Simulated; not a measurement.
Saddle point of CH2F3 (charge -1), closed shell ([CH₂F₂ ([F][CH2][F]) + F]⁻ → [CH₂F₂ ([F][CH2][F]) + F]⁻; bonds formed: C2–F4; bonds broken: F1–C2), PBE0-D4/def2-TZVPD structure:

F1  (-1.480, -1.020, -0.081)
C2  (-0.001, 0.001, 0.004)
F3  (0.357, -0.207, -1.256)
F4  (1.393, 1.071, 0.391)
H5  (-0.643, 0.838, 0.202)
H6  (0.375, -0.683, 0.741)
(Å)

Energies are electronic, without zero-point energy. Barriers and step energies count from the start structure reached by relaxing down the imaginary mode; all methods use the PBE0-D4 structures, on which another method's saddle can fall below an end. Basis: def2-TZVPPD, with def2-QZVPPD for the basis limit; cores frozen in the correlated methods. B3LYP uses VWN-RPA correlation. Extrapolation: Hartree–Fock as exp(−7.88 √X), correlation as X^−2.97.

```json
{"method": "SPW92", "barrier (kJ/mol)": "59.7", "step energy (kJ/mol)": "0.0"}
{"method": "PBE-D4", "barrier (kJ/mol)": "61.7", "step energy (kJ/mol)": "0.0"}
{"method": "BLYP-D4", "barrier (kJ/mol)": "58.8", "step energy (kJ/mol)": "0.0"}
{"method": "r2SCAN-D4", "barrier (kJ/mol)": "62.1", "step energy (kJ/mol)": "0.0"}
{"method": "B97M-V", "barrier (kJ/mol)": "70.2", "step energy (kJ/mol)": "0.0"}
{"method": "PBE0-D4", "barrier (kJ/mol)": "80.6", "step energy (kJ/mol)": "0.0"}
{"method": "B3LYP-D4", "barrier (kJ/mol)": "74.3", "step energy (kJ/mol)": "0.0"}
{"method": "r2SCAN0-D4", "barrier (kJ/mol)": "78.9", "step energy (kJ/mol)": "0.0"}
{"method": "BHLYP-D4", "barrier (kJ/mol)": "91.2", "step energy (kJ/mol)": "0.0"}
{"method": "CAM-B3LYP-D4", "barrier (kJ/mol)": "?", "step energy (kJ/mol)": "0.0"}
{"method": "wB97X-V", "barrier (kJ/mol)": "83.1", "step energy (kJ/mol)": "0.0"}
{"method": "wB97M-V", "barrier (kJ/mol)": "78.4", "step energy (kJ/mol)": "0.0"}
{"method": "B2PLYP", "barrier (kJ/mol)": "77.5", "step energy (kJ/mol)": "0.0"}
{"method": "PBE-QIDH", "barrier (kJ/mol)": "?", "step energy (kJ/mol)": "0.0"}
{"method": "RPA on PBE", "barrier (kJ/mol)": "79.2", "step energy (kJ/mol)": "0.0"}
{"method": "HF", "barrier (kJ/mol)": "113.0", "step energy (kJ/mol)": "0.0"}
{"method": "MP2", "barrier (kJ/mol)": "?", "step energy (kJ/mol)": "0.0"}
{"method": "CCSD", "barrier (kJ/mol)": "94.8", "step energy (kJ/mol)": "0.0"}
{"method": "CCSD(T)", "barrier (kJ/mol)": "86.0", "step energy (kJ/mol)": "0.0"}
```

Q: Fill in the withheld barriers. (An estimate is asked for; the value comes from the calculation.)

A: Computed: CAM-B3LYP-D4 81.3; PBE-QIDH 88.8; MP2 87.0 kJ/mol. Each is the energy of the saddle less that of the start structure, by the same method.

For comparison, the barrier by CCSD(T) at an estimated basis limit (MP2 extrapolated from triple and quadruple zeta, plus CCSD(T) − MP2 in triple zeta) is 84.7 kJ/mol.

T1 diagnostic: at most 0.019.

Labels in which every atom is bracketed show which atoms are joined, not bond orders.

For scale, one of the runs: CCSD(T)/def2-TZVPPD, 191 basis functions (an equivalent command: `dft run in.yaml --threads 4`). Time: 48 s of wall clock on 4 CPU threads; the host was shared. Peak host memory: 2.4 GiB.
